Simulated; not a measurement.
Zinc-blende MgTe (metastable phase), relaxed (plane waves) with several semilocal functionals. Each gives its own volume and its own bulk modulus:

```csv
level,V0 (Å³/atom),bulk modulus (GPa),ln V0,ln B0
PBEsol-D3(BJ),32.126,39.48,3.4697,3.6758
LDA,32.286,38.73,3.4746,3.6566
PBE-D3(BJ),32.938,37.55,3.4946,3.6257
PBEsol,33.365,36.20,3.5075,3.5891
PBE,34.468,33.93,3.5400,3.5243
BLYP,35.704,31.01,3.5753,3.4343
```

Problem. Fit a straight line to ln B0 against ln V0. What does it predict for rVV10, whose volume is 34.341 Å³/atom?

Solution. With x = ln V0 and y = ln B0: means 3.51028 and 3.58430; Σ(Δx Δy) = -0.01849, Σ(Δx²) = 0.008284, so the slope is -2.23. At x = 3.5363 the line gives y = 3.58430 + (-2.23) × (3.5363 − 3.51028) = 3.5263, or 34.00 GPa. The run with rVV10 gives 35.02 GPa, +3.0 % from the line. The rows used scatter about it by up to 0.7 %, while the largest value lies 27 % above the smallest. For comparison, PBE's own equation of state has B′ = 4.2, the slope −d ln B/d ln V at a fixed functional; the two needn't agree, since functionals also differ at one volume.

The program's density-functional and Hartree–Fock values are scalar-relativistic unless marked +SOC, with PAW data made under PBE.

The program is a first-principles code.
